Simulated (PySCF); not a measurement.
# From one method to the next for S2⁺, part 3 of 3

PySCF 2.14.0; each run moves one setting of the base script, with the edits that it forces. Earlier steps stand in the parts before.

## 7. RHF

Run 5 changes SCF type: ROHF → RHF.

input.py reads:

```python
from pyscf import gto, scf, mcscf

mol = gto.M(
    atom='S 0 0 0; S 0 0 1.863',
    basis='pcseg-1',
    charge=1,
    spin=1,
    verbose=4,
)
mf = scf.RHF(mol)
mf.kernel()
mc = mcscf.CASCI(mf, 6, 5)
mc.kernel()
mc.analyze()
mf.dip_moment()
print('orbital energies (hartree):', mf.mo_energy[..., max(0, mol.nelec[1]-3):mol.nelec[0]+3].round(4))
```

Started as:

```bash
$ python input.py
```

Log:

```text
[... 36 set-up lines left out, the same as in an earlier log ...]
init E= -795.104190371759

WARN: HOMO -0.179685132007061 >= LUMO -0.179685132007056

cycle= 1 E= -794.577575340421  delta_E= 0.527  |g|= 0.363  |ddm|= 1.55
  HOMO = -0.529979116445269  LUMO = -0.384593107759454  gap/eV = 3.95615
cycle= 2 E= -794.631523498924  delta_E= -0.0539  |g|= 0.108  |ddm|= 0.625
  HOMO = -0.465937676131546  LUMO = -0.323440016414457  gap/eV = 3.87756
cycle= 3 E= -794.63521269446  delta_E= -0.00369  |g|= 0.0136  |ddm|= 0.125
  HOMO = -0.462146240980827  LUMO = -0.318445642691331  gap/eV = 3.91029
cycle= 4 E= -794.635307117256  delta_E= -9.44e-05  |g|= 0.00312  |ddm|= 0.0231
  HOMO = -0.46284890179003  LUMO = -0.318745730634484  gap/eV = 3.92125
cycle= 5 E= -794.635313016592  delta_E= -5.9e-06  |g|= 0.000361  |ddm|= 0.00575
  HOMO = -0.462909640157414  LUMO = -0.318777132670889  gap/eV = 3.92205
cycle= 6 E= -794.63531309582  delta_E= -7.92e-08  |g|= 4.21e-05  |ddm|= 0.000591
  HOMO = -0.462912798023231  LUMO = -0.318781329113964  gap/eV = 3.92202
cycle= 7 E= -794.635313097048  delta_E= -1.23e-09  |g|= 6.02e-06  |ddm|= 8.6e-05
  HOMO = -0.462913042723402  LUMO = -0.318782058394831  gap/eV = 3.92200
cycle= 8 E= -794.635313097074  delta_E= -2.61e-11  |g|= 6.19e-07  |ddm|= 1.43e-05
  HOMO = -0.462913104913191  LUMO = -0.318782064403914  gap/eV = 3.92201
Extra cycle  E= -794.635313097074  delta_E= 2.27e-13  |g|= 2.06e-07  |ddm|= 1.13e-06
converged SCF energy = -794.635313097074

******** <class 'pyscf.mcscf.casci.CASCI'> ********
CAS (3e+2e, 6o), ncore = 13, nvir = 17
natorb = False
canonicalization = True
sorting_mo_energy = False
******** <class 'pyscf.fci.direct_spin1.FCISolver'> ********
max. cycles = 200
conv_tol = 1e-08
davidson only = False
linear dependence = 1e-12
level shift = 0.001
max iter space = 12
nroots = 1
pspace_size = 400
spin = None
Density matrix diagonal elements [1.96325578e+00 1.88945441e+00 1.03363911e+00 1.11309285e-01
 1.32571027e-03 1.01570392e-03]
CASCI converged
CASCI E = -794.680981510688  E(CI) = -7.19180299403206  S^2 = 0.7500000
Natural occ [1.96325578e+00 1.88945441e+00 1.03363911e+00 1.11309285e-01
 1.32571027e-03 1.01570392e-03]
Natural orbital (expansion on meta-Lowdin AOs) in CAS space
               #1        #2        #3        #4        #5
0 S 1s          -0.00000   0.00000  -0.00000  -0.00000  -0.00018
0 S 2s           0.00000  -0.00000   0.00000   0.00000   0.00181
0 S 3s          -0.00000   0.00000  -0.00000  -0.00000  -0.25565
0 S 4s          -0.00000   0.00000   0.00000  -0.00000  -0.04661
0 S 2px         -0.00485  -0.00121   0.00405   0.00098  -0.00000
0 S 2py          0.00107  -0.00550  -0.00089   0.00445   0.00000
0 S 2pz         -0.00000  -0.00000  -0.00000   0.00000   0.00283
0 S 3px          0.68501   0.15099  -0.68994  -0.15149   0.00000
0 S 3py         -0.15124   0.68388   0.15233  -0.68614   0.00000
0 S 3pz          0.00000   0.00000   0.00000   0.00000  -0.59211
0 S 4px         -0.05228  -0.00854  -0.00147  -0.01535   0.00000
0 S 4py          0.01154  -0.03869   0.00032  -0.06953  -0.00000
0 S 4pz         -0.00000  -0.00000  -0.00000   0.00000  -0.26663
0 S 3dxy         0.00000   0.00000   0.00000  -0.00000  -0.00049
0 S 3dyz        -0.01525   0.08685  -0.00597   0.03344  -0.00000
0 S 3dz^2        0.00000  -0.00000   0.00000   0.00000   0.10378
0 S 3dxz         0.06905   0.01917   0.02703   0.00738  -0.00000
0 S 3dx2-y2      0.00000  -0.00000   0.00000  -0.00000   0.00105
1 S 1s          -0.00000   0.00000  -0.00000  -0.00000   0.00018
1 S 2s           0.00000  -0.00000   0.00000   0.00000  -0.00181
1 S 3s          -0.00000  -0.00000  -0.00000  -0.00000   0.25565
1 S 4s          -0.00000  -0.00000   0.00000  -0.00000   0.04661
1 S 2px         -0.00485  -0.00121  -0.00405  -0.00098  -0.00000
1 S 2py          0.00107  -0.00550   0.00089  -0.00445  -0.00000
1 S 2pz          0.00000   0.00000   0.00000  -0.00000   0.00283
1 S 3px          0.68501   0.15099   0.68994   0.15149   0.00000
1 S 3py         -0.15124   0.68388  -0.15233   0.68614   0.00000
1 S 3pz         -0.00000  -0.00000  -0.00000  -0.00000  -0.59211
1 S 4px         -0.05228  -0.00854   0.00147   0.01535   0.00000
1 S 4py          0.01154  -0.03869  -0.00032   0.06953   0.00000
1 S 4pz          0.00000  -0.00000   0.00000  -0.00000  -0.26663
1 S 3dxy         0.00000   0.00000  -0.00000   0.00000   0.00049
1 S 3dyz         0.01525  -0.08685  -0.00597   0.03344   0.00000
1 S 3dz^2        0.00000   0.00000   0.00000   0.00000  -0.10378
1 S 3dxz        -0.06905  -0.01917   0.02703   0.00738   0.00000
1 S 3dx2-y2      0.00000  -0.00000  -0.00000   0.00000  -0.00105
               #6
0 S 1s          -0.00007
0 S 2s           0.00047
0 S 3s           0.01953
0 S 4s           0.23063
0 S 2px         -0.00000
0 S 2py          0.00000
0 S 2pz         -0.00032
0 S 3px          0.00000
0 S 3py          0.00000
0 S 3pz          0.14554
0 S 4px         -0.00000
0 S 4py          0.00000
0 S 4pz          0.55123
0 S 3dxy         0.00193
0 S 3dyz        -0.00000
0 S 3dz^2       -0.34839
0 S 3dxz        -0.00000
0 S 3dx2-y2     -0.00416
1 S 1s          -0.00007
1 S 2s           0.00047
1 S 3s           0.01953
1 S 4s           0.23063
1 S 2px          0.00000
1 S 2py         -0.00000
1 S 2pz          0.00032
1 S 3px         -0.00000
1 S 3py         -0.00000
1 S 3pz         -0.14554
1 S 4px          0.00000
1 S 4py         -0.00000
1 S 4pz         -0.55123
1 S 3dxy         0.00193
1 S 3dyz        -0.00000
1 S 3dz^2       -0.34839
1 S 3dxz        -0.00000
1 S 3dx2-y2     -0.00416
<mo_coeff-mcscf|mo_coeff-hf>  1      1        1.00000000
<mo_coeff-mcscf|mo_coeff-hf>  2      2        1.00000000
<mo_coeff-mcscf|mo_coeff-hf>  3      3        0.99999957
<mo_coeff-mcscf|mo_coeff-hf>  4      4        0.99999957
<mo_coeff-mcscf|mo_coeff-hf>  5      5        0.99999957
<mo_coeff-mcscf|mo_coeff-hf>  6      6        0.99999957
<mo_coeff-mcscf|mo_coeff-hf>  7      7        1.00000000
<mo_coeff-mcscf|mo_coeff-hf>  8      8        1.00000000
<mo_coeff-mcscf|mo_coeff-hf>  9      9        1.00000000
<mo_coeff-mcscf|mo_coeff-hf>  10     10       1.00000000
<mo_coeff-mcscf|mo_coeff-hf>  11     11       0.99998114
<mo_coeff-mcscf|mo_coeff-hf>  12     12       1.00000000
<mo_coeff-mcscf|mo_coeff-hf>  13     13       0.99998114
<mo_coeff-mcscf|mo_coeff-hf>  14     14       1.00000000
<mo_coeff-mcscf|mo_coeff-hf>  15     15       1.00000000
<mo_coeff-mcscf|mo_coeff-hf>  16     16       1.00000000
<mo_coeff-mcscf|mo_coeff-hf>  17     17       1.00000000
<mo_coeff-mcscf|mo_coeff-hf>  18     18       1.00000000
<mo_coeff-mcscf|mo_coeff-hf>  19     19       1.00000000
<mo_coeff-mcscf|mo_coeff-hf>  20     20       0.99999643
<mo_coeff-mcscf|mo_coeff-hf>  21     21       0.99998890
<mo_coeff-mcscf|mo_coeff-hf>  22     22       0.99999287
<mo_coeff-mcscf|mo_coeff-hf>  23     23       0.99999624
<mo_coeff-mcscf|mo_coeff-hf>  24     24       0.99999678
<mo_coeff-mcscf|mo_coeff-hf>  25     25       0.99999509
<mo_coeff-mcscf|mo_coeff-hf>  26     26       0.99998890
<mo_coeff-mcscf|mo_coeff-hf>  27     27       0.99999643
<mo_coeff-mcscf|mo_coeff-hf>  28     28       0.99999167
<mo_coeff-mcscf|mo_coeff-hf>  29     29       0.99999985
<mo_coeff-mcscf|mo_coeff-hf>  30     30       1.00000000
<mo_coeff-mcscf|mo_coeff-hf>  31     32       0.99999897
<mo_coeff-mcscf|mo_coeff-hf>  32     31       1.00000000
<mo_coeff-mcscf|mo_coeff-hf>  33     33       0.99999634
<mo_coeff-mcscf|mo_coeff-hf>  34     34       0.99999509
<mo_coeff-mcscf|mo_coeff-hf>  35     35       0.99999678
<mo_coeff-mcscf|mo_coeff-hf>  36     36       0.99999419
** Largest CI components **
  [alpha occ-orbitals] [beta occ-orbitals]            CI coefficient
  [0 1 2]              [0 1]                           0.962442630583
  [0 1 2]              [2 3]                          -0.105359066429
  [0 2 3]              [1 2]                          -0.145421249722
  [0 2 3]              [0 3]                           0.194633072106
 ** Mulliken pop on meta-lowdin orthogonal AOs  **
 ** Mulliken pop  **
pop of  0 S 1s            2.00000
pop of  0 S 2s            1.99999
pop of  0 S 3s            1.82497
pop of  0 S 4s            0.00691
pop of  0 S 2px           1.99998
pop of  0 S 2py           1.99996
pop of  0 S 2pz           1.99998
pop of  0 S 3px           1.45897
pop of  0 S 3py           1.00508
pop of  0 S 3pz           1.12788
pop of  0 S 4px           0.00553
pop of  0 S 4py           0.00363
pop of  0 S 4pz           0.02173
pop of  0 S 3dxy          0.00000
pop of  0 S 3dyz          0.01487
pop of  0 S 3dz^2         0.01970
pop of  0 S 3dxz          0.01082
pop of  0 S 3dx2-y2       0.00001
pop of  1 S 1s            2.00000
pop of  1 S 2s            1.99999
pop of  1 S 3s            1.82497
pop of  1 S 4s            0.00691
pop of  1 S 2px           1.99998
pop of  1 S 2py           1.99996
pop of  1 S 2pz           1.99998
pop of  1 S 3px           1.45897
pop of  1 S 3py           1.00508
pop of  1 S 3pz           1.12788
pop of  1 S 4px           0.00553
pop of  1 S 4py           0.00363
pop of  1 S 4pz           0.02173
pop of  1 S 3dxy          0.00000
pop of  1 S 3dyz          0.01487
pop of  1 S 3dz^2         0.01970
pop of  1 S 3dxz          0.01082
pop of  1 S 3dx2-y2       0.00001
 ** Mulliken atomic charges  **
charge of    0S =      0.50000
charge of    1S =      0.50000
Mulliken spin population analysis on meta-Lowdin AOs:
 ** Mulliken pop on meta-lowdin orthogonal AOs  **
 ** Mulliken pop  **
pop of  0 S 1s            0.00000
pop of  0 S 2s            0.00000
pop of  0 S 3s            0.00001
pop of  0 S 4s           -0.00000
pop of  0 S 2px           0.00002
pop of  0 S 2py           0.00000
pop of  0 S 2pz           0.00000
pop of  0 S 3px           0.47433
pop of  0 S 3py           0.02466
pop of  0 S 3pz           0.00003
pop of  0 S 4px           0.00009
pop of  0 S 4py           0.00005
pop of  0 S 4pz          -0.00001
pop of  0 S 3dxy         -0.00000
pop of  0 S 3dyz         -0.00001
pop of  0 S 3dz^2        -0.00001
pop of  0 S 3dxz          0.00085
pop of  0 S 3dx2-y2      -0.00000
pop of  1 S 1s            0.00000
pop of  1 S 2s            0.00000
pop of  1 S 3s            0.00001
pop of  1 S 4s           -0.00000
pop of  1 S 2px           0.00002
pop of  1 S 2py           0.00000
pop of  1 S 2pz           0.00000
pop of  1 S 3px           0.47433
pop of  1 S 3py           0.02466
pop of  1 S 3pz           0.00003
pop of  1 S 4px           0.00009
pop of  1 S 4py           0.00005
pop of  1 S 4pz          -0.00001
pop of  1 S 3dxy         -0.00000
pop of  1 S 3dyz         -0.00001
pop of  1 S 3dz^2        -0.00001
pop of  1 S 3dxz          0.00085
pop of  1 S 3dx2-y2      -0.00000
 ** Mulliken atomic charges  **
charge of    0S =     15.50000
charge of    1S =     15.50000
spop of 0 S 1s          0.00000
spop of 0 S 2s          0.00000
spop of 0 S 3s          0.00001
spop of 0 S 4s         -0.00000
spop of 0 S 2px         0.00002
spop of 0 S 2py         0.00000
spop of 0 S 2pz         0.00000
spop of 0 S 3px         0.47433
spop of 0 S 3py         0.02466
spop of 0 S 3pz         0.00003
spop of 0 S 4px         0.00009
spop of 0 S 4py         0.00005
spop of 0 S 4pz        -0.00001
spop of 0 S 3dxy       -0.00000
spop of 0 S 3dyz       -0.00001
spop of 0 S 3dz^2      -0.00001
spop of 0 S 3dxz        0.00085
spop of 0 S 3dx2-y2    -0.00000
spop of 1 S 1s          0.00000
spop of 1 S 2s          0.00000
spop of 1 S 3s          0.00001
spop of 1 S 4s         -0.00000
spop of 1 S 2px         0.00002
spop of 1 S 2py         0.00000
spop of 1 S 2pz         0.00000
spop of 1 S 3px         0.47433
spop of 1 S 3py         0.02466
spop of 1 S 3pz         0.00003
spop of 1 S 4px         0.00009
spop of 1 S 4py         0.00005
spop of 1 S 4pz        -0.00001
spop of 1 S 3dxy       -0.00000
spop of 1 S 3dyz       -0.00001
spop of 1 S 3dz^2      -0.00001
spop of 1 S 3dxz        0.00085
spop of 1 S 3dx2-y2    -0.00000
Mulliken atomic spins:
spin of  0S =      0.50000
spin of  1S =      0.50000

WARN: System has nonzero charge 1; the dipole moment is origin-dependent.
Location of origin: [0. 0. 0.]

Dipole moment(X, Y, Z, Debye):  0.00000,  0.00000,  4.47419
orbital energies (hartree): [-0.8114 -0.7661 -0.7423 -0.4629 -0.3188 -0.1044  0.0855]
```

It took 0.75 s on 1 thread, shared host.

Result: E(SCF) = -794.635313 Eh (no change), 8 cycles, E(CAS) − E(SCF) = -0.04567 Eh.

For an open shell PySCF turns the restricted class into the restricted open-shell one, so both scripts run the same method.

Natural occupations of the active orbitals: 1.96, 1.89, 1.03, 0.11, 0.00, 0.00. 2 lie more than 0.1 from a whole number, so several configurations matter.

## 8. Gradient

Run 6 changes step after the SCF: casci → gradient.

input.py reads:

```python
from pyscf import gto, scf

mol = gto.M(
    atom='S 0 0 0; S 0 0 1.863',
    basis='pcseg-1',
    charge=1,
    spin=1,
    verbose=4,
)
mf = scf.ROHF(mol)
mf.kernel()
mf.nuc_grad_method().kernel()
mf.dip_moment()
print('orbital energies (hartree):', mf.mo_energy[..., max(0, mol.nelec[1]-3):mol.nelec[0]+3].round(4))
```

Started as:

```bash
$ python input.py
```

Log:

```text
[... 36 set-up lines left out, the same as in an earlier log ...]
init E= -795.104190371759

WARN: HOMO -0.179685132007061 >= LUMO -0.179685132007056

cycle= 1 E= -794.577575340421  delta_E= 0.527  |g|= 0.363  |ddm|= 1.55
  HOMO = -0.529979116445269  LUMO = -0.384593107759454  gap/eV = 3.95615
cycle= 2 E= -794.631523498924  delta_E= -0.0539  |g|= 0.108  |ddm|= 0.625
  HOMO = -0.465937676131546  LUMO = -0.323440016414457  gap/eV = 3.87756
cycle= 3 E= -794.63521269446  delta_E= -0.00369  |g|= 0.0136  |ddm|= 0.125
  HOMO = -0.462146240980827  LUMO = -0.318445642691331  gap/eV = 3.91029
cycle= 4 E= -794.635307117256  delta_E= -9.44e-05  |g|= 0.00312  |ddm|= 0.0231
  HOMO = -0.46284890179003  LUMO = -0.318745730634484  gap/eV = 3.92125
cycle= 5 E= -794.635313016592  delta_E= -5.9e-06  |g|= 0.000361  |ddm|= 0.00575
  HOMO = -0.462909640157414  LUMO = -0.318777132670889  gap/eV = 3.92205
cycle= 6 E= -794.63531309582  delta_E= -7.92e-08  |g|= 4.21e-05  |ddm|= 0.000591
  HOMO = -0.462912798023231  LUMO = -0.318781329113964  gap/eV = 3.92202
cycle= 7 E= -794.635313097048  delta_E= -1.23e-09  |g|= 6.02e-06  |ddm|= 8.6e-05
  HOMO = -0.462913042723402  LUMO = -0.318782058394831  gap/eV = 3.92200
cycle= 8 E= -794.635313097074  delta_E= -2.61e-11  |g|= 6.19e-07  |ddm|= 1.43e-05
  HOMO = -0.462913104913191  LUMO = -0.318782064403914  gap/eV = 3.92201
Extra cycle  E= -794.635313097074  delta_E= 2.27e-13  |g|= 2.06e-07  |ddm|= 1.13e-06
converged SCF energy = -794.635313097074

******** <class 'pyscf.grad.rohf.Gradients'> for <class 'pyscf.scf.rohf.ROHF'> ********
unit = Eh/Bohr
--------------- ROHF gradients ---------------
         x                y                z
0 S     0.0000000000     0.0000000000    -0.0660719727
1 S    -0.0000000000    -0.0000000000     0.0660719727
----------------------------------------------

WARN: System has nonzero charge 1; the dipole moment is origin-dependent.
Location of origin: [0. 0. 0.]

Dipole moment(X, Y, Z, Debye):  0.00000,  0.00000,  4.47419
orbital energies (hartree): [-0.8114 -0.7661 -0.7423 -0.4629 -0.3188 -0.1044  0.0855]
```

Wall time 1.1 s (1 thread, shared host).

Result: E(SCF) = -794.635313 Eh (no change), 8 cycles, gradient on the second atom 0.0661 Eh/bohr.

## 9. Comparison

The summary covers parts 1 to 3.

```
                run  E(SCF) (hartree)  from base (eV)  cycles                            after the SCF
               base       -794.635313               0       8              CASCI correlation -1.243 eV
          SCF alone       -794.635313          0.0000       8                                      n/a
               CCSD       -794.635313          0.0000       8  CCSD correlation -7.495 eV, core frozen
population analysis       -794.635313          0.0000       8                                      n/a
       x3lyp (ROKS)       -795.922574  not comparable       7                                      n/a
                RHF       -794.635313          0.0000       8              CASCI correlation -1.243 eV
           gradient       -794.635313          0.0000       8                                      n/a
```

Wall time on 1 thread, shared host, start-up included: base 0.8 s; SCF alone 0.57 s; CCSD 1 s; population analysis 0.71 s; x3lyp (ROKS) 1.9 s; RHF 0.75 s; gradient 1.1 s.

**Reading.** The SCF energy stays the same, to the digits that matter, with RHF. Total energies of different functionals can't be compared with each other; differences within one functional can.
